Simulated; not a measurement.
**Molecular dynamics of CH5B**

The input (input.yaml):

```yaml
crystal:
  periodic: [false, false, false]
  atoms:
    - { symbol: B, position_ang: [-0.248775, -0.851665, 0.045222] }
    - { symbol: C, position_ang: [0.136424, 0.65518, 0.017603] }
    - { symbol: H, position_ang: [0.325989, -1.630617, 0.787653] }
    - { symbol: H, position_ang: [-1.071876, -1.305702, -0.732395] }
    - { symbol: H, position_ang: [0.570122, 1.058279, 0.95402] }
    - { symbol: H, position_ang: [0.977525, 0.662555, -0.725708] }
    - { symbol: H, position_ang: [-0.628208, 1.343869, -0.391996] }
basis:
  gaussian: { orbitals: def2-SVP }
hamiltonian:
  xc: pbe
  dispersion: d4
md:
  timestep: 0.5
  n_steps: 150
  ensemble: nvt_nose_hoover
  temperature: 300.0
  initial_velocities: maxwell_boltzmann
  seed: 51521
```

Launched with:

```bash
$ dft run input.yaml --threads 1 --pin off --max-ram 2048MiB --backend cpu --events-out ev --progress --plain --runs-dir out
```

It starts from a relaxed structure.

Output, in part (one step line in 6, the closing report, with atoms numbered from 0):

```
md step     0: t =     0.00 fs  T =   300.0 K  F+E_penalty+E_count = -1789.81023350 eV  E_kin = 0.193890 eV  conserved = -1789.61634350 eV  (22 SCF iters)
md step     6: t =     3.00 fs  T =   184.9 K  F+E_penalty+E_count = -1789.73510407 eV  E_kin = 0.119518 eV  conserved = -1789.61559843 eV  (26 SCF iters)
md step    12: t =     6.00 fs  T =   115.0 K  F+E_penalty+E_count = -1789.69020385 eV  E_kin = 0.074319 eV  conserved = -1789.61596434 eV  (25 SCF iters)
md step    18: t =     9.00 fs  T =    53.8 K  F+E_penalty+E_count = -1789.65015882 eV  E_kin = 0.034762 eV  conserved = -1789.61555082 eV  (26 SCF iters)
md step    24: t =    12.00 fs  T =   136.5 K  F+E_penalty+E_count = -1789.70378011 eV  E_kin = 0.088207 eV  conserved = -1789.61594449 eV  (25 SCF iters)
md step    30: t =    15.00 fs  T =   185.3 K  F+E_penalty+E_count = -1789.73491961 eV  E_kin = 0.119752 eV  conserved = -1789.61596686 eV  (25 SCF iters)
md step    36: t =    18.00 fs  T =   159.9 K  F+E_penalty+E_count = -1789.71774467 eV  E_kin = 0.103362 eV  conserved = -1789.61578919 eV  (23 SCF iters)
md step    42: t =    21.00 fs  T =   138.0 K  F+E_penalty+E_count = -1789.70323010 eV  E_kin = 0.089221 eV  conserved = -1789.61593745 eV  (25 SCF iters)
md step    48: t =    24.00 fs  T =   106.0 K  F+E_penalty+E_count = -1789.68154091 eV  E_kin = 0.068476 eV  conserved = -1789.61555558 eV  (25 SCF iters)
md step    54: t =    27.00 fs  T =   182.4 K  F+E_penalty+E_count = -1789.73076321 eV  E_kin = 0.117872 eV  conserved = -1789.61609980 eV  (25 SCF iters)
md step    60: t =    30.00 fs  T =   177.2 K  F+E_penalty+E_count = -1789.72585278 eV  E_kin = 0.114513 eV  conserved = -1789.61560047 eV  (26 SCF iters)
md step    66: t =    33.00 fs  T =   218.9 K  F+E_penalty+E_count = -1789.75213424 eV  E_kin = 0.141475 eV  conserved = -1789.61618376 eV  (26 SCF iters)
md step    72: t =    36.00 fs  T =   144.0 K  F+E_penalty+E_count = -1789.70192724 eV  E_kin = 0.093048 eV  conserved = -1789.61557089 eV  (26 SCF iters)
md step    78: t =    39.00 fs  T =   155.0 K  F+E_penalty+E_count = -1789.70831895 eV  E_kin = 0.100149 eV  conserved = -1789.61600990 eV  (25 SCF iters)
md step    84: t =    42.00 fs  T =   103.7 K  F+E_penalty+E_count = -1789.67384978 eV  E_kin = 0.067005 eV  conserved = -1789.61563571 eV  (26 SCF iters)
md step    90: t =    45.00 fs  T =   126.9 K  F+E_penalty+E_count = -1789.68806186 eV  E_kin = 0.082047 eV  conserved = -1789.61588326 eV  (27 SCF iters)
md step    96: t =    48.00 fs  T =   143.6 K  F+E_penalty+E_count = -1789.69758982 eV  E_kin = 0.092790 eV  conserved = -1789.61585982 eV  (26 SCF iters)
md step   102: t =    51.00 fs  T =   174.5 K  F+E_penalty+E_count = -1789.71580869 eV  E_kin = 0.112805 eV  conserved = -1789.61574451 eV  (26 SCF iters)
md step   108: t =    54.00 fs  T =   218.3 K  F+E_penalty+E_count = -1789.74223896 eV  E_kin = 0.141073 eV  conserved = -1789.61602523 eV  (26 SCF iters)
md step   114: t =    57.00 fs  T =   158.9 K  F+E_penalty+E_count = -1789.70120958 eV  E_kin = 0.102705 eV  conserved = -1789.61558947 eV  (26 SCF iters)
md step   120: t =    60.00 fs  T =   140.3 K  F+E_penalty+E_count = -1789.68773692 eV  E_kin = 0.090665 eV  conserved = -1789.61594148 eV  (26 SCF iters)
md step   126: t =    63.00 fs  T =   104.3 K  F+E_penalty+E_count = -1789.66258190 eV  E_kin = 0.067406 eV  conserved = -1789.61548497 eV  (26 SCF iters)
md step   132: t =    66.00 fs  T =   217.4 K  F+E_penalty+E_count = -1789.73410713 eV  E_kin = 0.140514 eV  conserved = -1789.61608360 eV  (26 SCF iters)
md step   138: t =    69.00 fs  T =   235.0 K  F+E_penalty+E_count = -1789.74192117 eV  E_kin = 0.151860 eV  conserved = -1789.61574608 eV  (26 SCF iters)
md step   144: t =    72.00 fs  T =   218.6 K  F+E_penalty+E_count = -1789.72799474 eV  E_kin = 0.141252 eV  conserved = -1789.61590342 eV  (25 SCF iters)
md step   150: t =    75.00 fs  T =   124.5 K  F+E_penalty+E_count = -1789.66447517 eV  E_kin = 0.080489 eV  conserved = -1789.61560620 eV  (23 SCF iters)
Total energy: -1789.66450455 eV, -65.7689574641 hartree
Atom 0 at    -0.276198    -0.880987     0.060858 Å, force     1.120500     0.526880    -0.570490 eV/Å
Atom 1 at     0.154970     0.664547     0.000668 Å, force    -0.677341     0.388986     0.976185 eV/Å
Atom 2 at     0.383635    -1.668020     0.764109 Å, force    -0.488549     0.328248    -0.118553 eV/Å
Atom 3 at    -1.080171    -1.345082    -0.750859 Å, force    -0.002102     0.155860     0.399131 eV/Å
Atom 4 at     0.575470     1.091157     0.968731 Å, force    -0.461034    -0.453386    -0.482873 eV/Å
Atom 5 at     0.998036     0.871094    -0.681431 Å, force     0.314952    -0.484400    -0.442381 eV/Å
Atom 6 at    -0.630315     1.382079    -0.374862 Å, force     0.193576    -0.462188     0.238981 eV/Å
Dipole moment:     0.044757     0.165886    -0.005439 e Å
```

All steps were run. The conserved energy stayed within 0.13 meV per atom of its start (net change 0.11 meV per atom), so the integration is sound. The mean temperature of the second half is 45 % below the set value. A run of 0.075 ps of so small a system gives no equilibrium averages.

The same pairs are bonded in the first frame and the last. Pairs count as bonded within 1.25 times the sum of covalent radii (0.12 Å more for H–H).

Last frame:

```xyz
7
Properties=species:S:1:pos:R:3
B -0.276 -0.881 0.061
C 0.155 0.664 0.001
H 0.384 -1.668 0.764
H -1.080 -1.345 -0.751
H 0.576 1.091 0.969
H 0.998 0.871 -0.681
H -0.630 1.382 -0.375
```

The run took 4.2 min on 1 thread of AMD EPYC (Zen 3), with other jobs on the host, peak memory 0.1 GiB.
